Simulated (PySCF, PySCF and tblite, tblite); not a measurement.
# C₃H₉N: conformers and averaged spectra

Aim: find the conformers of C₃H₉N (`CC(C)N`), weigh them, and average their properties.

Programs: PySCF 2.14.0 with density-fitted response routines of our own, and tblite 0.8.0. All values are computed, except where a source is named. Atoms count from 0 throughout.

## 1. The molecule as given

13 atoms, charge 0, multiplicity 1; geometry from: MMFF94s geometry.

Bonds of the start (Å): C0–C1 1.54, C0–H4 1.10, C0–H5 1.09, C0–H6 1.09, C1–C2 1.52, C1–H7 1.08, C1–N3 1.46, C2–H10 1.09, C2–H8 1.09, C2–H9 1.11, N3–H11 1.03, N3–H12 1.02.

## 2. GFN2-xTB relaxation, conformer 1

What the job is given:

```
{"job": {"xc": "GFN2-xTB", "basis": "xTB", "kind": "relax"}, "charge": 0, "multiplicity": 1}
C      1.404100    -0.303200     0.078000
C     -0.028700    -0.126300    -0.463400
C     -0.674200     1.111400     0.134300
N     -0.811100    -1.312700    -0.138400
H      1.407000    -0.407400     1.177100
H      2.006300     0.566700    -0.184100
H      1.873700    -1.184200    -0.355900
H      0.025300    -0.026900    -1.539800
H     -0.747700     1.056600     1.224300
H     -1.700400     1.244900    -0.261500
H     -0.111400     2.009900    -0.125900
H     -0.874200    -1.433200     0.883700
H     -1.773300    -1.195100    -0.446100
```

Launch:

```
$ OMP_NUM_THREADS=1 python ens_run.py task.json out
```

This one command runs the whole study; its stages follow in the order run.

Log:

```text
step      E/eV     max force
  0    -378.79882    1.089
  1    -378.82899    0.234
  2    -378.83341    0.245
  3    -378.83756    0.166
  4    -378.84010    0.122
  5    -378.84179    0.108
  6    -378.84323    0.143
  7    -378.84468    0.122
  8    -378.84565    0.070
  9    -378.84624    0.064
 10    -378.84681    0.090
 11    -378.84761    0.113
 12    -378.84844    0.100
 13    -378.84899    0.049
 14    -378.84925    0.035
 15    -378.84925    0.035
 16    -378.84934    0.031
 17    -378.84956    0.016
 18    -378.84958    0.015
 19    -378.84965    0.012
 20    -378.84967    0.011
 21    -378.84970    0.014
 22    -378.84973    0.014
 23    -378.84976    0.012
 24    -378.84978    0.015
 25    -378.84981    0.015
 26    -378.84985    0.016
 27    -378.84992    0.020
 28    -378.85000    0.019
 29    -378.85006    0.016
 30    -378.85009    0.016
 31    -378.85010    0.013
 32    -378.85012    0.011
 33    -378.85014    0.009
 34    -378.85015    0.010
 35    -378.85016    0.010
 36    -378.85018    0.011
 37    -378.85019    0.013
 38    -378.85021    0.014
 39    -378.85022    0.011
 40    -378.85024    0.010
 41    -378.85025    0.010
 42    -378.85027    0.008
 43    -378.85027    0.006
 44    -378.85027    0.003
```

The energy fell by 0.051 eV, and the atoms moved 0.05 Å (root mean square).

**GFN2-xTB relaxation, conformer 2**

What the job is given:

```
{"job": {"xc": "GFN2-xTB", "basis": "xTB", "kind": "relax"}, "charge": 0, "multiplicity": 1}
C     -0.958900    -0.919200    -0.416800
C     -0.077900     0.300500    -0.188300
C      1.397900    -0.122500    -0.043100
N     -0.498300     0.994600     1.028700
H     -0.673300    -1.442200    -1.323800
H     -2.020200    -0.616800    -0.531800
H     -0.907300    -1.626800     0.410000
H     -0.166000     0.987100    -1.023000
H      2.038200     0.750700     0.106800
H      1.724700    -0.629100    -0.950400
H      1.536300    -0.803500     0.795800
H     -1.463800     1.302700     0.934900
H      0.064000     1.824700     1.183100
```

Log:

```text
step      E/eV     max force
  0    -378.76021    0.891
  1    -378.78246    0.354
  2    -378.78711    0.263
  3    -378.79259    0.176
  4    -378.79555    0.199
  5    -378.79824    0.213
  6    -378.80008    0.145
  7    -378.80133    0.122
  8    -378.80198    0.098
  9    -378.80240    0.056
 10    -378.80281    0.063
 11    -378.80323    0.058
 12    -378.80356    0.054
 13    -378.80379    0.042
 14    -378.80396    0.036
 15    -378.80396    0.036
 16    -378.80402    0.023
 17    -378.80412    0.016
 18    -378.80415    0.016
 19    -378.80418    0.011
 20    -378.80420    0.015
 21    -378.80422    0.013
 22    -378.80425    0.014
 23    -378.80427    0.017
 24    -378.80430    0.015
 25    -378.80433    0.015
 26    -378.80436    0.020
 27    -378.80440    0.023
 28    -378.80444    0.025
 29    -378.80449    0.021
 30    -378.80454    0.023
 31    -378.80459    0.020
 32    -378.80462    0.013
 33    -378.80464    0.013
 34    -378.80465    0.010
 35    -378.80466    0.009
 36    -378.80468    0.010
 37    -378.80469    0.011
 38    -378.80470    0.009
 39    -378.80471    0.009
 40    -378.80472    0.007
 41    -378.80473    0.007
 42    -378.80474    0.004
 43    -378.80474    0.003
```

Gain 0.045 eV; displacement 0.04 Å root mean square.

## 3. DFT optimisation, start 1: PBE0-D3(BJ)/def2-SVP

What the job is given:

```
{"job": {"kind": "geom", "xc": "PBE0", "basis": "def2-SVP", "d3": "d3bj", "grid": 1, "maxiter": 40}, "charge": 0, "multiplicity": 1}
C      1.385931    -0.294858     0.084664
C     -0.037357    -0.121003    -0.438080
C     -0.675983     1.147262     0.144054
N     -0.789795    -1.332996    -0.147928
H      1.383160    -0.359188     1.171121
H      2.006677     0.545982    -0.212964
H      1.813766    -1.210294    -0.313838
H     -0.005359    -0.029702    -1.531123
H     -0.716384     1.084355     1.230906
H     -1.690061     1.273360    -0.232658
H     -0.097095     2.025767    -0.129328
H     -0.843572    -1.474365     0.856233
H     -1.738317    -1.253833    -0.498787
```

Log:

```text
step      E/eV     max force
  0     -4738.99621   0.7736
  1     -4739.02634   0.1459
  2     -4739.02698   0.0267
  3     -4739.02712   0.0233
```

Wall time 9.5 s (1 thread of Arm Neoverse V2, shared host); peak memory 0.4 GiB.

Gain 0.031 eV; displacement 0.02 Å root mean square.

## 4. DFT optimisation, start 2: PBE0-D3(BJ)/def2-SVP

What the job is given:

```
{"job": {"kind": "geom", "xc": "PBE0", "basis": "def2-SVP", "d3": "d3bj", "grid": 1, "maxiter": 40}, "charge": 0, "multiplicity": 1}
C     -0.967582    -0.908812    -0.426035
C     -0.073171     0.307114    -0.198070
C      1.387453    -0.112590    -0.053704
N     -0.489569     0.963124     1.034995
H     -0.652547    -1.451313    -1.313433
H     -2.003383    -0.602280    -0.556423
H     -0.909324    -1.569104     0.434841
H     -0.159909     0.974876    -1.078470
H      2.024134     0.759412     0.080858
H      1.718063    -0.649625    -0.938741
H      1.496191    -0.756010     0.815014
H     -1.456081     1.263263     0.969468
H      0.081338     1.782431     1.211971
```

Log:

```text
step      E/eV     max force
  0     -4739.00026   0.7600
  1     -4739.02800   0.1656
  2     -4739.02876   0.0180
```

It took 7 s on 1 thread of Arm Neoverse V2, shared host; peak memory 0.4 GiB.

Gain 0.029 eV; displacement 0.02 Å root mean square.

## 5. Shieldings, conformer 1: mPW1PW91/pcSseg-2

What the job is given:

```
{"job": {"xc": "mPW1PW91", "basis": "pcSseg-2", "kind": "nmr", "pop": true}, "charge": 0, "multiplicity": 1}
C      1.387648    -0.300091     0.076996
C     -0.037763    -0.127043    -0.426158
C     -0.676594     1.143997     0.132948
N     -0.790386    -1.340898    -0.146357
H      1.401363    -0.395208     1.176426
H      2.016822     0.562460    -0.188873
H      1.835187    -1.210746    -0.345799
H      0.004936    -0.028907    -1.526357
H     -0.726360     1.099116     1.234223
H     -1.704020     1.269535    -0.244738
H     -0.106426     2.046323    -0.140422
H     -0.861682    -1.471744     0.863225
H     -1.747113    -1.246306    -0.482843
```

Log:

```text
coarse grid: 9904 points
cycle   1  E = -174.4648145612  dE =  1.365e-01  |g| = 4.504e-01  |ddm| = 2.125e+00
cycle   2  E = -174.4458321742  dE =  1.898e-02  |g| = 5.429e-01  |ddm| = 8.135e-01
cycle   3  E = -174.5152309998  dE = -6.940e-02  |g| = 5.009e-02  |ddm| = 4.712e-01
cycle   4  E = -174.5156428070  dE = -4.118e-04  |g| = 2.251e-02  |ddm| = 4.291e-02
cycle   5  E = -174.5157521098  dE = -1.093e-04  |g| = 4.359e-03  |ddm| = 1.660e-02
cycle   6  E = -174.5157560025  dE = -3.893e-06  |g| = 1.158e-03  |ddm| = 4.094e-03
final grid: 92968 points
cycle   7  E = -174.5192113983  dE = -8.547e-05  |g| = 6.696e-03  |ddm| = 4.294e-02
cycle   8  E = -174.5192062299  dE =  5.168e-06  |g| = 8.129e-03  |ddm| = 1.088e-02
cycle   9  E = -174.5192226874  dE = -1.646e-05  |g| = 3.783e-04  |ddm| = 6.017e-03
cycle  10  E = -174.5192227043  dE = -1.685e-08  |g| = 2.529e-04  |ddm| = 4.288e-04
cycle  11  E = -174.5192227181  dE = -1.386e-08  |g| = 4.865e-05  |ddm| = 1.810e-04
cycle  12  E = -174.5192227186  dE = -4.520e-10  |g| = 1.576e-05  |ddm| = 4.162e-05
converged SCF energy = -174.5192227186

GIAO shielding tensors (ppm)
atom      isotropic    diamagn.    paramagn.     s11        s22        s33       span
  0 C      156.913     242.411     -85.498    140.260    146.647    183.832     43.572
  1 C      135.401     240.004    -104.603    119.400    132.241    154.562     35.162
  2 C      150.996     244.195     -93.199    131.218    139.079    182.692     51.474
  3 N      200.871     313.413    -112.542    171.664    195.710    235.238     63.573
  4 H       30.721      30.749      -0.028     27.982     29.016     35.164      7.181
  5 H       30.271      29.934       0.337     26.370     28.085     36.358      9.988
  6 H       29.889      28.826       1.063     26.151     27.485     36.032      9.881
  7 H       28.467      30.638      -2.171     25.469     26.717     33.215      7.746
  8 H       30.644      31.335      -0.691     28.170     29.062     34.699      6.528
  9 H       30.245      30.628      -0.383     26.930     28.020     35.784      8.853
 10 H       30.012      30.351      -0.339     25.863     27.779     36.394     10.531
 11 H       31.294      32.458      -1.164     26.019     29.428     38.435     12.416
 12 H       30.722      31.948      -1.226     24.632     27.751     39.783     15.152
```

It took 24 s on 1 thread of Arm Neoverse V2, shared host; peak memory 0.99 GiB.

In short: HOMO -6.92 eV, LUMO 0.51 eV; dipole 1.25 D.

Orbitals, density, ELF and potential are computed afterwards from the orbital file.

Frontier orbitals at mPW1PW91/pcSseg-2, with the share of their density that lies nearest to each atom:

```
orbital  energy (eV)                                                                       lies on
   HOMO        -6.92                                      N3 62 %; H11, H12 about 8 % each; C2 8 %
   LUMO         0.51  H9, H12 about 15 % each; H10, H11 about 11 % each; H5, H7, H8 about 9 % each
```

ELF in a plane through or near 8 of the atoms.

Values, 10 rows by 14 columns:
```
0.00 0.00 0.00 0.00 0.00 0.00 0.00 0.00 0.00 0.00 0.00 0.00 0.00 0.00
0.00 0.00 0.00 0.00 0.00 0.00 0.00 0.01 0.02 0.00 0.00 0.00 0.00 0.00
0.00 0.00 0.00 0.03 0.35 0.07 0.02 0.96 0.99 0.79 0.03 0.00 0.00 0.00
0.00 0.00 0.04 0.82 1.00 0.94 0.02 0.91 0.99 0.68 0.33 0.21 0.00 0.00
0.00 0.00 0.03 0.29 0.88 0.72 0.48 0.80 0.30 0.92 1.00 0.95 0.05 0.00
0.00 0.00 0.53 0.94 0.97 0.53 0.76 0.32 0.41 0.22 0.76 0.48 0.00 0.00
0.00 0.00 0.48 0.96 0.94 0.06 0.59 0.42 0.81 0.86 0.18 0.00 0.00 0.00
0.00 0.00 0.00 0.02 0.01 0.24 0.93 0.89 0.88 0.97 0.59 0.00 0.00 0.00
0.00 0.00 0.00 0.00 0.00 0.18 0.68 0.47 0.14 0.12 0.02 0.00 0.00 0.00
0.00 0.00 0.00 0.00 0.00 0.00 0.00 0.00 0.00 0.00 0.00 0.00 0.00 0.00
```
The map spans 9.4 Å across and 9.0 Å up, centred on the molecule. Atoms in the plane (x, y in Å): C0 (-1.4, 0.2), C1 (0.0, -0.2), N3 (0.3, -1.5), H5 (-1.7, 1.2), H6 (-2.1, -0.6), H9 (2.0, 0.6), H10 (0.8, 1.9), H12 (1.3, -1.8).

log10 of the density (e/Å³) in the same plane.

Values, 10 rows by 14 columns:
```
-4.0 -4.0 -4.0 -4.0 -4.0 -4.0 -4.0 -4.0 -4.0 -4.0 -4.0 -4.0 -4.0 -4.0
-4.0 -4.0 -4.0 -4.0 -4.0 -3.8 -3.4 -2.9 -2.8 -3.0 -3.6 -4.0 -4.0 -4.0
-4.0 -4.0 -3.4 -2.7 -2.2 -2.3 -2.1 -1.3 -0.9 -1.4 -2.3 -3.2 -3.9 -4.0
-4.0 -3.7 -2.5 -1.6 -0.6 -0.8 -1.4 -0.4  0.2 -0.4 -1.2 -2.1 -3.1 -4.0
-4.0 -3.2 -2.1 -1.1  0.0  0.1 -0.3  0.0  0.3  0.2  0.0 -1.4 -2.7 -3.9
-4.0 -3.0 -1.7 -0.7  0.2  0.2  0.2  0.9 -0.4 -0.8 -1.1 -1.9 -3.0 -4.0
-4.0 -3.2 -2.1 -1.3 -0.8 -1.1 -0.3  0.6  0.1 -0.5 -1.7 -2.8 -3.8 -4.0
-4.0 -4.0 -3.2 -2.7 -2.3 -1.6 -0.5  0.2 -0.1 -0.5 -1.7 -3.0 -4.0 -4.0
-4.0 -4.0 -4.0 -3.9 -3.2 -2.3 -1.6 -1.4 -1.6 -2.0 -2.7 -3.7 -4.0 -4.0
-4.0 -4.0 -4.0 -4.0 -3.8 -3.5 -3.2 -3.1 -3.4 -3.7 -4.0 -4.0 -4.0 -4.0
```
The map spans 9.4 Å across and 9.0 Å up, centred on the molecule. Atoms in the plane (x, y in Å): C0 (-1.4, 0.2), C1 (0.0, -0.2), N3 (0.3, -1.5), H5 (-1.7, 1.2), H6 (-2.1, -0.6), H9 (2.0, 0.6), H10 (0.8, 1.9), H12 (1.3, -1.8).

On the surface of density 0.002 e/bohr³ the electrostatic potential runs from -1.75 V near N3 to 1.34 V near H12.

## 6. Single-point energy, conformer 1: CAM-B3LYP/def2-TZVP

The job, as its differences from that of step 5:

```diff
@@ -1,2 +1,2 @@
-{"job": {"xc": "mPW1PW91", "basis": "pcSseg-2", "kind": "nmr", "pop": true}, "charge": 0, "multiplicity": 1}
+{"job": {"xc": "CAM-B3LYP", "basis": "def2-TZVP", "kind": "sp"}, "charge": 0, "multiplicity": 1}
 C      1.387648    -0.300091     0.076996
```

Log:

```text
coarse grid: 9904 points
cycle   1  E = -174.4265162234  dE =  2.309e-01  |g| = 3.897e-01  |ddm| = 2.295e+00
cycle   2  E = -174.4341077327  dE = -7.592e-03  |g| = 3.741e-01  |ddm| = 6.109e-01
cycle   3  E = -174.4631649077  dE = -2.906e-02  |g| = 3.949e-02  |ddm| = 2.949e-01
cycle   4  E = -174.4634111955  dE = -2.463e-04  |g| = 1.957e-02  |ddm| = 3.639e-02
cycle   5  E = -174.4634921694  dE = -8.097e-05  |g| = 3.685e-03  |ddm| = 1.412e-02
cycle   6  E = -174.4634953690  dE = -3.200e-06  |g| = 6.553e-04  |ddm| = 4.273e-03
final grid: 92968 points
cycle   7  E = -174.4572143759  dE = -3.916e-05  |g| = 4.519e-03  |ddm| = 3.370e-02
cycle   8  E = -174.4572149264  dE = -5.505e-07  |g| = 4.316e-03  |ddm| = 7.598e-03
cycle   9  E = -174.4572191983  dE = -4.272e-06  |g| = 2.645e-04  |ddm| = 3.305e-03
cycle  10  E = -174.4572192080  dE = -9.774e-09  |g| = 1.876e-04  |ddm| = 4.751e-04
cycle  11  E = -174.4572192154  dE = -7.320e-09  |g| = 2.708e-05  |ddm| = 1.448e-04
cycle  12  E = -174.4572192155  dE = -1.781e-10  |g| = 8.593e-06  |ddm| = 5.073e-05
converged SCF energy = -174.4572192155
```

Wall time 5.2 s (1 thread of Arm Neoverse V2, shared host); peak memory 0.85 GiB.

This run: HOMO -8.31 eV, LUMO 1.73 eV; dipole 1.29 D.

## 7. Shieldings, conformer 2: mPW1PW91/pcSseg-2

What the job is given:

```
{"job": {"xc": "mPW1PW91", "basis": "pcSseg-2", "kind": "nmr", "pop": false}, "charge": 0, "multiplicity": 1}
C     -0.969164    -0.905430    -0.424209
C     -0.072866     0.299731    -0.183941
C      1.386230    -0.109176    -0.052217
N     -0.490505     0.962544     1.041940
H     -0.670012    -1.451882    -1.330858
H     -2.020916    -0.601502    -0.549732
H     -0.917519    -1.591502     0.435577
H     -0.154139     0.958623    -1.077968
H      2.035057     0.769672     0.093201
H      1.736514    -0.636371    -0.952053
H      1.515672    -0.770733     0.818587
H     -1.454878     1.280199     0.961294
H      0.072138     1.796314     1.202651
```

Log:

```text
coarse grid: 9904 points
cycle   1  E = -174.4644674233  dE =  1.461e-01  |g| = 4.558e-01  |ddm| = 2.128e+00
cycle   2  E = -174.4394895907  dE =  2.498e-02  |g| = 5.699e-01  |ddm| = 7.749e-01
cycle   3  E = -174.5158901814  dE = -7.640e-02  |g| = 4.865e-02  |ddm| = 4.520e-01
cycle   4  E = -174.5162615383  dE = -3.714e-04  |g| = 2.387e-02  |ddm| = 4.201e-02
cycle   5  E = -174.5163859002  dE = -1.244e-04  |g| = 3.457e-03  |ddm| = 1.747e-02
cycle   6  E = -174.5163881701  dE = -2.270e-06  |g| = 1.152e-03  |ddm| = 2.761e-03
final grid: 92968 points
cycle   7  E = -174.5197097769  dE = -8.589e-05  |g| = 6.730e-03  |ddm| = 5.169e-02
cycle   8  E = -174.5197041190  dE =  5.658e-06  |g| = 8.290e-03  |ddm| = 1.082e-02
cycle   9  E = -174.5197211174  dE = -1.700e-05  |g| = 4.613e-04  |ddm| = 5.754e-03
cycle  10  E = -174.5197211473  dE = -2.988e-08  |g| = 2.763e-04  |ddm| = 5.590e-04
cycle  11  E = -174.5197211633  dE = -1.603e-08  |g| = 5.989e-05  |ddm| = 2.004e-04
cycle  12  E = -174.5197211641  dE = -7.148e-10  |g| = 1.449e-05  |ddm| = 4.778e-05
converged SCF energy = -174.5197211641

GIAO shielding tensors (ppm)
atom      isotropic    diamagn.    paramagn.     s11        s22        s33       span
  0 C      156.397     242.290     -85.893    140.121    145.301    183.768     43.647
  1 C      136.640     238.700    -102.060    126.541    129.174    154.206     27.665
  2 C      156.367     242.290     -85.923    140.081    145.286    183.735     43.654
  3 N      203.544     310.523    -106.979    166.524    207.174    236.933     70.409
  4 H       30.354      29.919       0.435     26.366     28.248     36.450     10.084
  5 H       30.337      29.876       0.461     26.484     28.096     36.433      9.949
  6 H       30.414      29.972       0.442     27.583     28.587     35.071      7.489
  7 H       28.036      30.918      -2.882     24.396     26.309     33.403      9.007
  8 H       30.337      29.877       0.460     26.483     28.099     36.429      9.946
  9 H       30.352      29.917       0.434     26.366     28.241     36.448     10.081
 10 H       30.411      29.971       0.440     27.577     28.589     35.068      7.491
 11 H       30.710      31.614      -0.904     23.912     28.363     39.857     15.945
 12 H       30.710      31.613      -0.903     23.912     28.361     39.856     15.944
```

Wall time 19 s (1 thread of Arm Neoverse V2, shared host); peak memory 0.95 GiB.

In short: HOMO -6.93 eV, LUMO 0.48 eV; dipole 1.30 D.

## 8. Single-point energy, conformer 2: CAM-B3LYP/def2-TZVP

The job, as its differences from that of step 7:

```diff
@@ -1,2 +1,2 @@
-{"job": {"xc": "mPW1PW91", "basis": "pcSseg-2", "kind": "nmr", "pop": false}, "charge": 0, "multiplicity": 1}
+{"job": {"xc": "CAM-B3LYP", "basis": "def2-TZVP", "kind": "sp"}, "charge": 0, "multiplicity": 1}
 C     -0.969164    -0.905430    -0.424209
```

Log:

```text
coarse grid: 9904 points
cycle   1  E = -174.4267025478  dE =  2.412e-01  |g| = 3.939e-01  |ddm| = 2.304e+00
cycle   2  E = -174.4317681685  dE = -5.066e-03  |g| = 3.921e-01  |ddm| = 5.934e-01
cycle   3  E = -174.4640503136  dE = -3.228e-02  |g| = 3.692e-02  |ddm| = 2.864e-01
cycle   4  E = -174.4642565984  dE = -2.063e-04  |g| = 2.013e-02  |ddm| = 3.397e-02
cycle   5  E = -174.4643424299  dE = -8.583e-05  |g| = 3.011e-03  |ddm| = 1.351e-02
cycle   6  E = -174.4643445812  dE = -2.151e-06  |g| = 5.207e-04  |ddm| = 2.977e-03
final grid: 92968 points
cycle   7  E = -174.4578211859  dE = -3.923e-05  |g| = 4.465e-03  |ddm| = 3.724e-02
cycle   8  E = -174.4578216203  dE = -4.344e-07  |g| = 4.310e-03  |ddm| = 7.571e-03
cycle   9  E = -174.4578258409  dE = -4.221e-06  |g| = 3.197e-04  |ddm| = 2.935e-03
cycle  10  E = -174.4578258574  dE = -1.646e-08  |g| = 1.962e-04  |ddm| = 6.016e-04
cycle  11  E = -174.4578258654  dE = -8.012e-09  |g| = 3.339e-05  |ddm| = 1.517e-04
cycle  12  E = -174.4578258657  dE = -2.832e-10  |g| = 8.537e-06  |ddm| = 4.471e-05
converged SCF energy = -174.4578258657
```

Run time: 5.2 s. Hardware: 1 thread of Arm Neoverse V2, shared host; peak memory 0.85 GiB.

In short: HOMO -8.32 eV, LUMO 1.71 eV; dipole 1.33 D.

(Part 1 of 3 ends here.)
